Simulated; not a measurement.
Mulliken charges of `C/C(F)=C\F` from r2SCAN/def2-TZVPP (PBE0-D4/def2-TZVP geometry).

```csv
atom,x (Å),y (Å),z (Å),charge (e)
C1,-0.714,-0.540,0.717,-0.103
C2,0.444,0.186,0.162,0.156
F3,1.411,0.458,1.058,-0.213
C4,0.641,0.592,-1.081,0.066
F5,-0.273,0.361,-2.033,-0.208
H6,-0.396,-1.496,1.141,0.065
H7,-1.452,-0.725,-0.062,0.067
H8,-1.180,0.042,1.518,0.065
H9,1.519,1.123,-1.421,0.105
```

By hand: the dipole of these point charges (1 e Å = 4.8032 D).

Σ q r = (-0.099, -0.074, 0.097) e Å, of length 0.157 e Å = 0.75 D.

How does the dipole of the full density compare? (Estimate.)

The program gave: (-0.105, -0.074, 0.083) e Å, 0.73 D; the point charges give 1.03 times that, at 5° from its direction.

Point charges leave out the atoms' own dipoles, such as those of lone pairs, and Mulliken's split depends on the basis, so the close match here is no proof of good charges.

Wall time of a run on this molecule: PBE0-D4/def2-TZVP relaxation, 12 s. It ran on one NVIDIA H100 GPU, with 2 threads of AMD EPYC 7R13. Shared host and GPU; development build.
